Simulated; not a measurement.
Program: an electronic-structure code.

Input:

```yaml
crystal:
  periodic: [false, false, false]
  atoms:
    - { symbol: Cl, position_ang: [1.242961, -0.330579, 0.647571] }
    - { symbol: C, position_ang: [-0.23305, -0.588773, -0.191002] }
    - { symbol: Cl, position_ang: [-1.009911, 0.919352, -0.456569] }
basis:
  gaussian: { orbitals: def2-SVPD }
hamiltonian:
  xc: pbe0
  dispersion: d4
md:
  timestep: 1.0
  n_steps: 25
  ensemble: nvt_langevin
  temperature: 300.0
  initial_velocities: maxwell_boltzmann
  seed: 604474
  friction: 0.02
  masses: [{ species: Cl, mass: 0.0 }]
scf:
  lower_state_search: "off"
```

Command:

```bash
$ dft run input.yaml --threads 1 --pin off --max-ram 2048MiB --backend cpu --events-out ev --progress --plain --runs-dir out
```

Question: Does this input run?

Answer: The program refused the input.

```
Error: invalid value for `md.masses[].mass`: must be finite and > 0; got 0 u
```

Cost: the PBE0-D4/def2-SVPD dynamics run behind this (3 atoms in its input) lasted 0.03 s of wall time on one thread of Arm Neoverse V1. The host was shared with other jobs. The program was a development build.
